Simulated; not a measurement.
Reaction: C2H2 (SMILES C#C) → C2H (SMILES [C]#C, doublet) + H (doublet) (the C-H bond breaks)
Each species at its own B3LYP-D3(BJ)/def2-TZVP minimum.

Total energies in hartree. UHF or UKS for unpaired electrons; spin-orbit terms are left out. Cores are frozen in correlated methods. No relativity. For partners of very few electrons the exact lower level stands in for a higher one. The UHF reference of C2H ([C]#C, doublet) is spin-contaminated (<S^2> up to 0.36 over the pure value in the sets run).

| species | HF/cc-pVTZ | CCSD(T)/cc-pVTZ | HF/cc-pVQZ | CCSD(T)/cc-pVQZ | CCSDT(Q)/cc-pVTZ |
|---|---|---|---|---|---|
| 1: C2H2 (SMILES C#C) | -76.84990 | -77.18733 | -76.85493 | -77.20914 | -77.18856 |
| 2: C2H (SMILES C#[C], doublet) | -76.17745 | -76.46716 | -76.18236 | -76.48720 | -76.46970 |
| 3: H (doublet) | -0.49981 | -0.49981 | -0.49995 | -0.49995 | -0.49981 |

Q: Work out the bond dissociation energy (enthalpy at 298 K, B3LYP-D3(BJ) rigid-rotor harmonic-oscillator terms) in kcal/mol: take Hartree-Fock from cc-pVQZ, extrapolate the CCSD(T) correlation energy as X^-3 (X = 3, 4), and add CCSDT(Q) - CCSD(T) in cc-pVTZ. The further terms named in the bracket sum to -0.01006 hartree. 1 hartree = 627.51 kcal/mol.

A: 
Species 1: correlation (64·(-0.35421) - 27·(-0.33743))/37 = -0.36645; step -0.00123; E1 = -76.85493 + (-0.36645) + (-0.00123) = -77.22261
Species 2: correlation (64·(-0.30484) - 27·(-0.28971))/37 = -0.31588; step -0.00254; E2 = -76.18236 + (-0.31588) + (-0.00254) = -76.50078
Species 3: correlation (64·(0.00000) - 27·(0.00000))/37 = 0.00000; step +0.00000; E3 = -0.49995 + (0.00000) + (+0.00000) = -0.49995
-1·E1 +1·E2 +1·E3 -0.01006 = 0.21182 hartree = 132.9 kcal/mol.
